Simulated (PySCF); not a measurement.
**PO2 (SMILES [O]P=O) at UHF/TZV (sfX2C)**

Aim: the vertical ionisation energy of PO2 at UHF/TZV (sfX2C), from 2 runs. The job is set up through a Python script.

The calculation is run with PySCF 2.14.0.

2 further runs of the same task are left out: 2 set aside as unsound or not needed.

### Step 1. Starting point

PO2 has 3 atoms, charge 0, and is taken as a doublet. As SMILES, `[O]P=O`. The coordinates come from a GFN2-xTB symmetrised relaxation.

Bond lengths: O1–P2 1.464 Å, P2–O3 1.464 Å. Angles: O1–P2–O3 123.4°.

### Step 2. The harmonic vibrations at UHF/TZV (sfX2C)

Input file calc.py:

```python
import numpy
from pyscf import gto, scf, symm
from pyscf.hessian import thermo

system = gto.M(
    atom='O 0.427671 1.208119 0.368076; P -0.307898 0.058604 -0.161706; O 0.168398 -1.321570 -0.055025',
    spin=1,
    max_memory=1860,
    basis='tzv',
    verbose=3,
)

mf = scf.UHF(system)
mf = mf.sfx2c1e()
mf.max_cycle = 100
mf.kernel()

etot = mf.e_tot
print(f'total energy: {etot:.8f} hartree')
hess = mf.Hessian().kernel()
modes = thermo.harmonic_analysis(system, hess)
print('frequencies (1/cm)', numpy.round(modes['freq_wavenumber'], 1))
symm.geom.TOLERANCE = 1e-3  # for the symmetry number
th = thermo.thermo(mf, modes['freq_au'], 350, 101325)
thermo.dump_thermo(system, th)
```

Command:

```console
$ OMP_NUM_THREADS=1 python calc.py
```

What it wrote:

```text
converged SCF energy = -491.140107951776  <S^2> = 0.78903289  2S+1 = 2.0386593
total energy: -491.14010795 hartree
frequencies (1/cm) [ 314.5 1199.3 1733.1]
temperature 350.0000 [K]
pressure 101325.00 [Pa]
Rotational constants [GHz] 66.65701 9.50654 8.31996
Symmetry number 2
Zero-point energy (ZPE) 0.00740 [Eh]   19420.867 [J/mol]
                           tot       elec      trans        rot        vib
Entropy [J/mol/K]       263.427      5.763    163.745     86.770      7.149
Cv [J/mol/K]             34.013      0.000     12.472     12.472      9.069
Cp [J/mol/K]             42.327      0.000     20.786     12.472      9.069
Internal energy [J/mol]                      4365.091   4365.091  20965.525
Internal energy [Eh]   -491.12880  -491.14011
Enthalpy [J/mol]                             7275.152   4365.091  20965.525
Enthalpy [Eh]          -491.12769
Gibbs free energy [J/mol]                  -50035.562 -26004.555  18463.474
Gibbs free energy [Eh] -491.16281
```

Wall time 8.1 s (1 thread of Arm Neoverse V2, shared host); peak memory 0.15 GiB.

### Step 3. The singlet cation, same level

Input file run.py:

```python
import numpy
from pyscf import gto, scf, symm
from pyscf.hessian import thermo

system = gto.Mole()
system.atom = '''
O    0.427671   1.208119   0.368076
P   -0.307898   0.058604  -0.161706
O    0.168398  -1.321570  -0.055025
'''
system.basis = 'tzv'
system.verbose = 3
system.spin = 0
system.charge = 1
system.max_memory = 1860
system.build()

hf = scf.RHF(system)
hf = hf.x2c()
hf.max_cycle = 100
hf.kernel()
if not hf.converged:
    hf = hf.newton().run(hf.mo_coeff, hf.mo_occ)

etot = hf.e_tot
print('E(%s) = %.9f' % ('HF', etot))
hess = hf.Hessian().kernel()
modes = thermo.harmonic_analysis(system, hess)
print('frequencies (1/cm)', numpy.round(modes['freq_wavenumber'], 1))
symm.geom.TOLERANCE = 1e-3  # for the symmetry number
th = thermo.thermo(hf, modes['freq_au'], 350, 101325)
thermo.dump_thermo(system, th)
```

Command:

```console
$ OMP_NUM_THREADS=1 python run.py
```

What it wrote:

```text
converged SCF energy = -490.694335666162
E(HF) = -490.694335666
frequencies (1/cm) [ 291.9 1123.8 1169.3]
temperature 350.0000 [K]
pressure 101325.00 [Pa]
Rotational constants [GHz] 66.65701 9.50654 8.31996
Symmetry number 2
Zero-point energy (ZPE) 0.00589 [Eh]   15461.583 [J/mol]
                           tot       elec      trans        rot        vib
Entropy [J/mol/K]       258.659      0.000    163.745     86.770      8.143
Cv [J/mol/K]             35.708      0.000     12.472     12.472     10.765
Cp [J/mol/K]             44.023      0.000     20.786     12.472     10.765
Internal energy [J/mol]                      4365.091   4365.091  17215.965
Internal energy [Eh]   -490.68445  -490.69434
Enthalpy [J/mol]                             7275.152   4365.091  17215.965
Enthalpy [Eh]          -490.68334
Gibbs free energy [J/mol]                  -50035.562 -26004.555  14365.744
Gibbs free energy [Eh] -490.71783
```

It took 7.5 s on 1 thread of Arm Neoverse V2, shared host; peak memory 0.15 GiB.

### Step 4. Outcome

Level: UHF/TZV (sfX2C).

| quantity | value |
| --- | --- |
| doublet PO2: total energy | -491.14011 Eh |
| doublet PO2: dipole moment | 2.58 D |
| doublet PO2: HOMO energy (highest over α and β) | -13.00 eV |
| doublet PO2: LUMO energy (lowest over α and β) | -1.72 eV |
| doublet PO2: ⟨S²⟩ | 0.789 |
| doublet PO2: lowest harmonic wavenumber | 314 cm⁻¹ |
| doublet PO2: highest harmonic wavenumber | 1733 cm⁻¹ |
| doublet PO2: zero-point energy | 19.4 kJ/mol |
| doublet PO2: ideal-gas entropy at 350 K (symmetry number 2 as used) | 63.0 cal/(mol K) |
| singlet cation: total energy | -490.69434 Eh |
| singlet cation: HOMO energy | -22.42 eV |
| singlet cation: LUMO energy | -11.09 eV |
| singlet cation: HOMO–LUMO gap | 11.33 eV |
| singlet cation: lowest harmonic wavenumber | 292 cm⁻¹ |
| singlet cation: highest harmonic wavenumber | 1169 cm⁻¹ |
| singlet cation: zero-point energy | 15.5 kJ/mol |
| singlet cation: ideal-gas entropy at 350 K (symmetry number 2 as used) | 61.8 cal/(mol K) |
| vertical ionisation energy (to the singlet cation) | 12.130 eV |

The vertical ionisation energy comes to 12.13 eV (1170 kJ/mol). Only the singlet of the ionised species was computed; a triplet could lie lower. All 3 modes (doublet PO2) are real. The vibrations (doublet PO2) are taken at a shape not relaxed at this level, so they aren't the harmonic values of a minimum. All 3 modes (singlet cation) are real. The vibrations (singlet cation) are taken at a shape not relaxed at this level, so they aren't the harmonic values of a minimum.
